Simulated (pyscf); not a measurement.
HS–CH₂–ZnH + H₂ → H₃C–SH + ZnH₂ (the hydrogen on Zn moves to carbon and both atoms of H₂ bind to Zn; singlet surface; C–Zn, H–Zn, H–H broken, C–H and two new H–Zn formed). Optimised with ωB97X-D3(BJ)/def2-SVP in PySCF. Energies in kJ/mol from the separated reactants.

```json
[
 {"level": "ωB97X-D3(BJ)/def2-TZVP", "barrier": "287.6", "reaction energy": "-33.7"},
 {"level": "PBE/def2-TZVP", "barrier": "230.4", "reaction energy": "-35.3"},
 {"level": "r²SCAN/def2-TZVP", "barrier": "?", "reaction energy": "-34.5"},
 {"level": "PBE0-D3(BJ)/def2-TZVP", "barrier": "254.9", "reaction energy": "-38.1"},
 {"level": "M06-2X/def2-TZVP", "barrier": "?", "reaction energy": "?"},
 {"level": "HF/def2-TZVP", "barrier": "384.3", "reaction energy": "-70.4"}
]
```

Task: Fill in the missing entries.

Result: 
- r²SCAN/def2-TZVP, barrier: 239.4
- M06-2X/def2-TZVP, barrier: 286.3
- M06-2X/def2-TZVP, reaction energy: -31.7

The functionals in the table span 57.2 kJ/mol in this barrier, from PBE to ωB97X-D3(BJ)/def2-TZVP. On the product side the descent ends in an adduct with a S–Zn contact (not fully relaxed), 38.0 kJ/mol under the separated species and 359.3 kJ/mol under the saddle at ωB97X-D3(BJ)/def2-TZVP. HS–CH₂–ZnH lies 159.4 kJ/mol over its isomer H₃C–Zn–SH (electronic energy, ωB97M-D3(BJ)/def2-TZVP). This is the saddle that the search found; another between the same sides may lie lower. Elements up to Kr have no core potential and no relativistic terms here.
